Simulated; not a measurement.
We consider chalcopyrite AgAlS₂, described by rVV10 (PAW).

Run with plane-wave cutoff 520 eV, 8×8×8 k mesh, Fermi–Dirac smearing 0.01 eV, no spin polarisation, scalar-relativistic PAW data made under PBE.

On both sides of the equilibrium volume: at 21.344 Å³/atom the pressure is 1.40 GPa and the direct gap at Γ 1.813 eV; at 22.215 Å³/atom they are -1.25 GPa and 1.674 eV. The fitted bulk modulus is 66.0 GPa.

Q: Work out the volume deformation potential of this gap and its pressure coefficient, in two ways.

A: a_V = dE_g/d ln V = (1.674 − 1.813)/ln(22.215/21.344) = -3.48 eV. Since dP = −B d ln V, dE_g/dP = −a_V/B = 53 meV/GPa. Straight from the pressures: (1.813 − 1.674)/(1.40 − (-1.25)) = 52 meV/GPa. At this level and over this range the gap at Γ widens under pressure.

Spin–orbit coupling is not included.

Note: the bulk modulus comes from volumes at which shape and atoms were relaxed.
